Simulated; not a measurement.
C₄H₅FO (`COC1(F)C=C1`), relaxed with RKS PBE-D4/def2-SVP from a rough embedded geometry. The force threshold is 0.03 eV/Å; the program also tests the step.

The species carries charge 0 and has multiplicity 1.

Start:

```xyz
11

C    -1.337   -0.809    0.890
O    -0.305    0.171    0.947
C     0.615    0.053   -0.169
F     1.117   -1.243   -0.359
C     1.615    1.062   -0.429
C     0.628    0.951   -1.265
H    -0.972   -1.781    0.983
H    -1.860   -0.634   -0.076
H    -2.098   -0.551    1.706
H     2.478    1.547   -0.081
H     0.119    1.233   -2.147
```

```csv
step,energy (eV),largest force (eV/Å),largest move (Å)
1,-8973.2880,3.405,0.000
2,-8973.7140,1.246,0.096
3,-8973.7890,0.281,0.082
4,-8973.7980,0.104,0.039
5,-8973.8029,0.104,0.059
6,-8973.8041,0.056,0.045
7,-8973.8046,0.025,0.038
```

End:

```xyz
11

C    -1.348   -0.737    0.844
O    -0.168    0.039    1.009
C     0.689   -0.009   -0.066
F     1.165   -1.309   -0.231
C     1.560    1.122   -0.395
C     0.589    0.856   -1.262
H    -1.116   -1.818    0.731
H    -1.935   -0.406   -0.047
H    -1.964   -0.589    1.751
H     2.424    1.739   -0.121
H     0.105    1.112   -2.213
```

Hardware: 4 threads of an Arm Neoverse V2 on a shared host. Wall time 8.5 s, peak host memory 0.15 GiB.
